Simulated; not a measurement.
System: rock-salt NbC. Method: PBE (plane waves, PAW).

A relaxed, unreconstructed slab of the (110) face has 16 atoms, two equal faces of 14.224 Å² each and an energy of -38429.1976 eV. A bulk cell of 4 atoms with the same orientation and in-plane k mesh has -9608.6418 eV. Energies are extrapolated to zero smearing.

Numerical settings: plane-wave cutoff 500 eV, 10×14×1 k mesh (along the axes of the cell as run), Fermi–Dirac smearing 0.05 eV, scalar-relativistic PAW data made under PBE.

Worked out: γ = (E_slab − N E_bulk per atom)/2A = [-38429.1976 − 16 × (-9608.6418/4)]/(2 × 14.224) = 0.1888 eV/Å². With 16.022 J/m² per eV/Å² this is 3.02 J/m², or 2.68 eV per surface cell and face.
